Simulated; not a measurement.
## SeO⁺, quartet in cc-pVDZ: errors against UCCSDT(Q)

Geometry: that of the SeO, triplet, kept fixed.

```xyz
2

O     0.0000    0.0000    0.0000
Se    0.0000    0.0000    1.6328
```

Basis cc-pVDZ. Correlated methods freeze the noble-gas cores and the filled d shells of p-block atoms, which leaves 11 electrons in 26 orbitals. Prefix R: restricted or restricted open-shell reference; prefix U: unrestricted. Active spaces: valence = (11e, 8o) chosen from the atoms' valence shells. No spin–orbit coupling is included, and no scalar relativity.

Full CI isn't at hand for all of this; UCCSDT(Q) serves as the reference, and is uncertain by about the last step of the cluster series. The frozen core follows each run's orbitals, which can shift R against U totals by a few meV for light atoms and by up to 0.1 eV past Ca.

The UHF ⟨S²⟩ is 3.779, the T1 diagnostic (RCCSD) is 0.0290 and the largest doubles amplitude (RCCSD) is 0.061. The T1 diagnostic (UCCSD) is 0.0222.

Problem. From what is known of these methods and the diagnostics, rank them by the size of their error in total energy against UCCSDT(Q) in cc-pVDZ, smallest first (an estimate: the text doesn't fix the numbers).
A. UCCSDT
B. UHF
C. UMP2
D. UCCSD
E. UCCSD(T)

Solution. A (1.5 kJ/mol), E (3.6 kJ/mol), D (18.2 kJ/mol), C (84.9 kJ/mol), B (636.4 kJ/mol).

All errors are against UCCSDT(Q) in cc-pVDZ. Within each family the higher level lies nearer, as is usual though not guaranteed.

Natural occupations of CASSCF (valence space) about the gap: 1.996 1.984 1.960 1.016 1.002 0.999 0.045; effectively unpaired electrons, Σ n²(2−n)², 3.01.

Timing: 92 timed runs behind this (inputs of 2 atoms) took 1.4 s to 6.3 min of wall time each (median 9 s), on one thread of AMD EPYC. Among them: CCSD(T)/cc-pVDZ (10 runs), 4.9 to 56 s each; CCSDT(Q)/cc-pVDZ (10 runs), 10 to 71 s each; CCSDTQ/cc-pVDZ, 6.3 min. Launch command: `dft run in.yaml --threads 1 --pin off --events-out ev --progress --plain --max-ram 2393MiB`. This isn't a like-for-like benchmark. The hosts were shared, and the program was a development build.
